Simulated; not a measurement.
## Worked example: vertical energy of the triplet above the singlet of C3H4F2 (SMILES C/C(F)=C/F)

The species is C3H4F2 (9 atoms), meant as a singlet with charge 0. SMILES: `C/C(F)=C/F`. The shape is that of a PBE0-D4/def2-TZVP optimisation.

```xyz
9

C     0.7660   -0.5385    0.6788
C     0.1188    0.3020   -0.3500
F     0.9737    0.9621   -1.1421
C    -1.1849    0.4404   -0.5331
F    -1.6906    1.2215   -1.4882
H     1.4057   -1.2916    0.2107
H     1.3926    0.0729    1.3338
H     0.0167   -1.0458    1.2864
H    -1.9240   -0.0654    0.0727
```

Both states at this one shape; open shells run unrestricted unless said. 1 Eh = 27.2114 eV.

```
          level  program  singlet C3H4F2 (Eh)  triplet C3H4F2 (Eh)
      HF/STO-3G  unnamed          -310.570959          -310.439103
    HF/def2-SVP  unnamed          -314.523087          -314.384958
r2SCAN/def2-SVP  unnamed          -315.973970          -315.815783
 B3LYP/def2-SVP  unnamed          -316.133967          -315.968089
```

Problem. Work out the vertical gap, second state less first, at each level.

Solution. 
1. HF/STO-3G: -310.439103 − (-310.570959) = 0.131856 Eh = 3.59 eV.
2. HF/def2-SVP: -314.384958 − (-314.523087) = 0.138129 Eh = 3.76 eV.
3. r2SCAN/def2-SVP: -315.815783 − (-315.973970) = 0.158187 Eh = 4.30 eV.
4. B3LYP/def2-SVP: -315.968089 − (-316.133967) = 0.165878 Eh = 4.51 eV.

No measured value is set beside it here; the levels span 3.59 to 4.51 eV. Hartree–Fock favours the state with fewer electron pairs, since it lacks pair correlation. Minimal sets are far from the basis-set limit.

Run times: 8 timed runs behind this (inputs of 9 atoms) took 0.18 to 8.4 s of wall time each (median 2.8 s), on one thread of AMD EPYC 9R45 (Zen 5). Launch command of the longest: `dft run input.yaml --threads 1 --pin off --max-ram 3480MiB --events-out events.jsonl --progress --plain --runs-dir runs`. The hosts were shared, so the times are rough. The program was a development build.
